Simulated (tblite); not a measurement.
Species: C3H8OS.
SMILES with atom numbers: `[CH3:1][O:2][CH2:3][CH2:4][SH:5]` (hydrogens: H6, H7, H8 on C1; H9, H10 on C3; H11, H12 on C4; H13 on S5)

Cartesian coordinates in Å at the GFN2-xTB level; atoms count from 1:
```xyz
13
C3H8OS angstrom
C     -1.8380    0.6763    0.0191
O     -0.4927    0.3969   -0.2646
C      0.0690   -0.5646    0.5985
C      1.5236   -0.7641    0.2134
S      2.5041    0.7376    0.5505
H     -2.4577   -0.2238   -0.0743
H     -1.9548    1.0811    1.0317
H     -2.1612    1.4176   -0.7084
H     -0.4721   -1.5208    0.5077
H     -0.0026   -0.2273    1.6441
H      1.6080   -0.9941   -0.8482
H      1.9734   -1.5597    0.8040
H      1.6965    1.5454   -0.1270
```

Level: GFN2-xTB in tblite, geometry and Hessian alike; calculated harmonic values, unscaled, isolated species. The method is semi-empirical: single wavenumbers can be off by several per cent or more. Modes of hydrogen on sulfur can be 10 to 20 % off. One conformer, not necessarily the lowest.

Harmonic wavenumbers (cm⁻¹): 76.9, 101.2, 211.2, 237.4, 273.7, 310.7, 483.1, 689.0, 744.2, 893.3, 982.2, 1014.4, 1059.8, 1122.7, 1132.6, 1141.1, 1191.8, 1219.5, 1261.2, 1342.3, 1408.2, 1423.6, 1468.1, 1480.8, 1490.3, 2465.4, 2837.3, 2876.6, 2902.1, 2924.4, 2993.8, 3021.2, 3033.7.

A = 9527, B = 1929, C = 1716 MHz; mass 92.030 u (most abundant isotopes); point group C1, symmetry number 1.

Zero-point energy?

½Σν̃ = 22907 cm⁻¹ = 65.49 kcal/mol.

Entropy at 298.15 K, 1 bar (ideal gas, RRHO, classical rotation)?

Translation 39.50, rotation 26.72, vibration 16.24: S = 82.5 cal/(mol K).

And Cp and H(298.15 K) − H(0)?

Cp = 25.22 cal/(mol K), of which vibrations give 17.27 (their classical limit is 33 R = 65.6); H(298.15 K) − H(0) = 4.99 kcal/mol without the zero-point energy, 2.62 from vibrations.

Which modes carry the vibrational entropy at 298.15 K?

76.9 cm⁻¹: 3.97; 101.2 cm⁻¹: 3.43; 211.2 cm⁻¹: 2.03; 237.4 cm⁻¹: 1.82; 273.7 cm⁻¹: 1.57; 310.7 cm⁻¹: 1.36 cal/(mol K); the other 27 give 2.06 together.

How do the functions run with temperature in this model?

| T (K) | S (cal/(mol K)) | Cp (cal/(mol K)) | H − H(0) (kcal/mol) | G − H(0) (kcal/mol) | ln q(vib) |
| --- | --- | --- | --- | --- | --- |
| 50 | 53.3 | 10.7 | 0.44 | -2.22 | 0.18 |
| 100 | 61.9 | 14.4 | 1.07 | -5.11 | 0.78 |
| 373.15 | 88.6 | 29.8 | 7.06 | -26.01 | 4.86 |
| 500 | 98.3 | 36.9 | 11.29 | -37.88 | 6.73 |
| 750 | 115.4 | 47.4 | 21.91 | -64.65 | 10.36 |
| 1000 | 130.1 | 54.4 | 34.69 | -95.38 | 13.83 |

q(vib) and H(0) count from the zero-point level.

What must be added to the electronic energy to get the Gibbs energy at 298.15 K and 1 bar?

ZPE + [H(298.15 K) − H(0)] − T·S = 65.49 + 4.99 − 24.59 = 45.89 kcal/mol.

Blend soft modes into free rotors: weight 1/[1 + (100 cm⁻¹/ν̃)⁴] for the oscillator and the rest for a rotor with moment μB/(μ + B), μ = h/(8π²ν), B = 10⁻⁴⁴ kg m². What vibrational entropy results?

15.34 cal/(mol K) in place of 16.24, which changes −T·S at 298.15 K by +0.27 kcal/mol.

Hindered rotation and anharmonicity are outside this model. Other conformers, if any are populated, would add a mixing term that is left out. The structure is chiral; the term R ln 2 for an equal mix with its mirror image is left out.

Run time: the GFN2-xTB harmonic vibrations run behind this (13 atoms in its input) took 0.19 s of wall time on one thread of Intel Xeon Gold 6455B. The host was shared, so the time is rough.
